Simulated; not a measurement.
Input:

```yaml
crystal:
  periodic: [false, false, false]
  atoms:
    - { symbol: Al, position_ang: [4.0e-06, 8.0e-06, -0.09245] }
    - { symbol: Cl, position_ang: [7.9e-05, 8.8e-05, 2.108636] }
    - { symbol: H, position_ang: [1.425804, -2.3e-05, -0.808232] }
    - { symbol: H, position_ang: [-1.425825, -2.3e-05, -0.808169] }
    - { symbol: F, position_ang: [-6.2e-05, -5.0e-05, 4.800215] }
magnetization:
  spin_polarized: true
  initial_magnetization: 1
basis:
  gaussian: { orbitals: "6-31G*" }
hamiltonian:
  xc: pbe
  dispersion: d4
relax:
  f_tol: 0.03
  max_steps: 50
```

Launched with:

```bash
$ dft run input.yaml --threads 1 --pin off --max-ram 2048MiB --backend cpu --events-out ev --progress --plain --runs-dir out
```

Hardware: 1 thread of Arm Neoverse V1, with other jobs on the host.

Roughly how long does this run take, and how much memory?

110 s, with a peak of 0.15 GiB, for 35 ionic steps.
